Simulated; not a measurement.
A nudged elastic band was laid between two geometries of AlH$_{3}$ (4 atoms, charge 0, multiplicity 1).

These are results of RKS PBE0-D4/cc-pVDZ, not measurements.

| Item | Value |
| --- | --- |
| movable images | 7 |
| climbing image | yes |
| spring | 5.0 eV/Å² |
| optimiser | quadratic models (default) |
| start path | through a guess of the saddle point |
| force threshold | 0.05 eV/Å |
| iteration limit | 60 |
| end points | relaxed |

Image 0:

```xyz
4
Properties=species:S:1:pos:R:3
Al 0.392 0.000 0.226
H 0.393 0.000 1.822
H 1.774 0.000 -0.571
H -0.990 0.000 -0.571
```

Image 8:

```xyz
4
Properties=species:S:1:pos:R:3
Al -0.937 0.006 0.664
H 1.494 -0.002 0.977
H 1.440 -0.002 0.203
H -0.427 -0.002 -0.937
```

**Question.** What changes between the two ends?

**Answer.** Bonds broken: Al1–H2, Al1–H3. Bonds formed: H2–H3. AlH3 becomes AlH + H2.

**Question.** What energy profile does the band end with?

**Answer.** The run converged. The highest image is number 5 of 0 to 8, 2.68 eV above the first end and 1.42 eV above the last; the last end lies 1.26 eV above the first. A vibrational analysis at the climbing image gives one clearly imaginary mode, 1216i cm⁻¹: a first-order saddle point. The orbitals stay closed-shell, which can raise the energy where a bond breaks towards radicals; this wasn't checked here.

```csv
image,path coordinate (Å),energy (eV),Al1–H2 (Å),Al1–H3 (Å),H2–H3 (Å)
0,0.00,0.00,1.60,1.60,2.76
1,0.30,0.15,1.59,1.57,2.54
2,0.60,0.62,1.58,1.55,2.29
3,0.90,1.41,1.56,1.58,2.01
4,1.20,2.28,1.55,1.67,1.73
5,1.50,2.68,1.59,1.80,1.45
6,1.84,2.14,1.70,1.93,1.06
7,2.17,1.36,2.00,2.17,0.81
8,2.51,1.26,2.45,2.42,0.78
```

**Question.** What is the geometry of the highest image?

**Answer.** 
```xyz
4
Properties=species:S:1:pos:R:3:forces:R:3
Al -0.271 0.001 0.597 -0.03 0.00 -0.02
H 1.140 0.001 1.334 0.02 0.00 0.01
H 1.393 -0.001 -0.092 -0.01 0.00 -0.01
H -0.694 0.000 -0.933 0.02 0.00 0.02
```

**Question.** What are the harmonic wavenumbers there?

**Answer.** 1216i, 477, 674, 1316, 1908, 1960 cm⁻¹.

Run time: 18 s on 1 thread of Intel(R) Xeon(R) 6975P-C (Granite Rapids) (shared host), peak memory 0.095 GiB.
